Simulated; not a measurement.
The gradient vanishes at this geometry of CHCl3 (point group C2v).

```xyz
5

C      0.0000    -0.0002     0.0000
Cl     2.0606    -0.2826     0.0000
Cl     0.0000     1.6394     0.0000
Cl    -2.0606    -0.2826     0.0000
H      0.0000    -1.0741     0.0000
```
Charge 0, spin multiplicity 1.

Problem. Is this stationary point a minimum or a saddle point for frozen-core MP2/def2-TZVP, restricted? Give the evidence from the Hessian.

Solution. Saddle of order 2, 1357i, 579i cm⁻¹. Vibrational wavenumbers (cm⁻¹): 1357i, 579i, 252, 270, 322, 475, 865, 1165, 3271. The lowest imaginary mode moves mainly H5. Stepping along it and relaxing lowers the energy by 4.99 eV: the bonds are kept, in a shape that is tetrahedral (that point against this one: C–Cl 1.76 against 1.64/2.08 Å; sorted bond angles differing by up to 72°), and the point group is then C3v (minimum).
